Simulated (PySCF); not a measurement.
Relaxation of singlet CCl₄

Level of theory: PBE0 in PySCF with C def2-TZVP, Cl def2-TZVP; no relativity; density-fitted integrals. A (50,194) grid was used.

A hand-made see-saw start, of C2v symmetry, held to at least that symmetry:

Coordinates in bohr (charge 0 multiplicity 1):
```
C     0.0000    0.0000   -1.0643
Cl    0.0000    3.2757   -0.7776
Cl    0.0000   -3.2757   -0.7776
Cl    2.5910    0.0000    0.9602
Cl   -2.5910    0.0000    0.9602
```

Optimiser trace:
```
step  E − E(last) (kJ/mol)  largest gradient (Eh/bohr)
   0                697.54                     0.13078
   1                324.92                     0.08544
   2                156.76                     0.02949
   3                 85.96                     0.04240
   4                 42.52                     0.04071
   5                 10.63                     0.02303
   6                  1.27                     0.00755
   7                  0.13                     0.00312
   8                  0.01                     0.00069
   9                  0.00                     0.00005
```

It ends at Td with C–Cl 1.763 Å (×4); Cl–C–Cl 109.5° (×6). A frequency run shows a minimum.

Final geometry:
Z-matrix (Å, degrees; charge 0 multiplicity 1):
```
C
Cl 1 1.7634
Cl 1 1.7634 2 109.47
Cl 1 1.7634 2 109.47 3 120.00
Cl 1 1.7634 2 109.47 3 -120.00
```

Timing: of two timed runs behind this (inputs of 5 atoms), the shorter took 29 s of wall time and the longer 34 s, on 4 threads of Arm Neoverse V2. The hosts were shared, so the times are rough.
